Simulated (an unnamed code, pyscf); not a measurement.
`[NH3]` + `[F]` [doublet] -> `[NH2]` [doublet] + `[FH]`, a hydrogen abstraction on the doublet surface: H–N broken, F–H formed. Optimised with ωB97X-D3(BJ)/def2-SVP in PySCF. Wave-function energies: unnamed code, frozen core, RHF or UHF references. In kcal/mol, from the separated reactants.

Cost: rough CPU time of the saddle's run relative to CCSD(T)/cc-pV(D+d)Z, from one job on a shared machine, with the HF step and its search for lower states.

| level | barrier | reaction energy | cost |
|---|---|---|---|
| PBE0-D3(BJ)/def2-TZVP | -19.16 | -23.33 | – |
| ωB97X-D3(BJ)/def2-TZVP | -14.99 | -22.90 | – |
| CCSD(T)/cc-pV(D+d)Z | -3.75 | -19.46 | 1 |
| CCSDT(Q)/cc-pV(D+d)Z | -4.38 | -19.63 | 24 |
| CCSD(T)/cc-pV(T+d)Z | -7.61 | -24.09 | 5 |
| CCSD(T)/cc-pV(Q+d)Z | -9.73 | -25.50 | – |

In cc-pV(D+d)Z, going from CCSD(T) to CCSDT(Q) shifts the barrier by -0.63 and the reaction energy by -0.17 kcal/mol. With HF in the quadruple-zeta basis and the correlation energy extrapolated as X⁻³ from X = 3, 4, CCSD(T) gives -11.52 and -26.12; adding the double-zeta shift gives ΔE‡ = -12.15 and ΔE = -26.30 kcal/mol, without core correlation, relativity or geometry relaxation at these levels. On the reactant side the descent ends in a bound adduct, 16.97 kcal/mol under the separated species and 1.98 kcal/mol under the saddle at ωB97X-D3(BJ)/def2-TZVP. On the product side the descent ends in a bound adduct, 10.69 kcal/mol under the separated species and 18.60 kcal/mol under the saddle at ωB97X-D3(BJ)/def2-TZVP. At ωB97X-D3(BJ) the saddle lies under the separated reactants, which points to a path from their complex (located at ωB97X-D3(BJ) alone). At all the other levels shown this geometry lies under the separated reactants too; those values are single points on the ωB97X-D3(BJ)/def2-SVP saddle, and each level's own saddle was not sought. One saddle was located; it need not be the lowest between these sides. The angle at the transferred H is 118°: a side-on saddle. An open-shell T1 diagnostic exceeds 0.045. Left out: the spin-orbit lowering of F.
